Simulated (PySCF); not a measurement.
# 1-fluoropropane, C3H7F

Geometry:
| atom | x (Å) | y (Å) | z (Å) |
| --- | --- | --- | --- |
| C1 | -1.211 | -0.010 | 0.473 |
| C2 | -0.003 | -0.535 | -0.286 |
| C3 | 1.149 | 0.434 | -0.226 |
| F4 | 2.238 | -0.062 | -0.922 |
| H5 | -0.983 | 0.139 | 1.532 |
| H6 | -2.046 | -0.709 | 0.411 |
| H7 | -1.550 | 0.947 | 0.069 |
| H8 | 0.321 | -1.494 | 0.129 |
| H9 | -0.260 | -0.712 | -1.335 |
| H10 | 1.468 | 0.609 | 0.807 |
| H11 | 0.880 | 1.396 | -0.676 |

Computed, not measured: PySCF 2.14.0, quadratic response CAM-B3LYP/def2-TZVPD first hyperpolarisability, Taylor convention, gas phase. Geometry: PBE0-D3(BJ)/def2-TZVP.

Question: Give the tensor of the static β(0;0,0) in the axes of these coordinates.

Answer: In au, Taylor convention; rows are the first index (the induced dipole):
|  | xx | yy | zz | xy | xz | yz |
| --- | --- | --- | --- | --- | --- | --- |
| x | +46.2 | +14.6 | +10.1 | -5.3 | -12.6 | -1.3 |
| y | -5.3 | -20.8 | -8.1 | +14.6 | -1.3 | -1.2 |
| z | -12.6 | -1.2 | -32.4 | -1.3 | +10.1 | -8.1 |

Norm of βᵢ = ⅓ Σⱼ (βᵢⱼⱼ + βⱼᵢⱼ + βⱼⱼᵢ): 91.3 au, hyper-Rayleigh value 33.8 au.

Run time: the PySCF run behind this (11 atoms in its input) took 20 s of wall time on one thread of Intel Xeon 6975P-C, with a peak memory of 0.77 GiB. The host was shared with other jobs, which can slow a run.
